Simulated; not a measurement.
`S=C1CS1`. Total charge 0; spin multiplicity 1.

Cartesian coordinates in Å:
```
S -1.552 -1.582 -0.589
C -0.313 -0.600 -0.386
C 0.220 0.525 0.369
S 1.264 -0.211 -0.947
H 0.551 0.352 1.389
H -0.171 1.517 0.164
```

(1) List the harmonic frequencies (cm⁻¹, unscaled) at PBE0-D4/def2-TZVP. (An estimate is asked.)

(2) Is this a minimum?

(3) Give the ideal-gas thermochemistry at 298.15 K and 1 bar (rigid rotor, harmonic oscillator; point group Cs, symmetry number 1).

(4) And at 400, 500, 600, 800 and 1000 K?

## Answers

(1) The program gave: 321, 367, 548, 688, 874, 922, 996, 1056, 1414, 1476, 3120, 3211.

(2) Yes, all 12 modes are real.

(3) Zero-point energy 89.7 kJ/mol; H(298) − E = 102.8 kJ/mol; entropy 287.6 J/(mol·K), of which translation 165.0, rotation 106.9, vibration 15.7; G(298) − E = 17.1 kJ/mol.

(4) 
```
T (K)  H − E (kJ/mol)  S (J/mol/K)  G − E (kJ/mol)
  400           109.9        307.8           -13.3
  500           117.9        325.6           -44.9
  600           126.7        341.7           -78.3
  800           146.1        369.6          -149.5
 1000           167.3        393.1          -225.9
```

Wall-clock times of runs on this molecule (6 atoms): PBE0-D4/def2-TZVP relaxation, 17 s; PBE0-D4/def2-TZVP vibrational analysis, 63 s. They ran on 2 threads of Arm Neoverse V2. The hosts were shared, and the program was a development build.
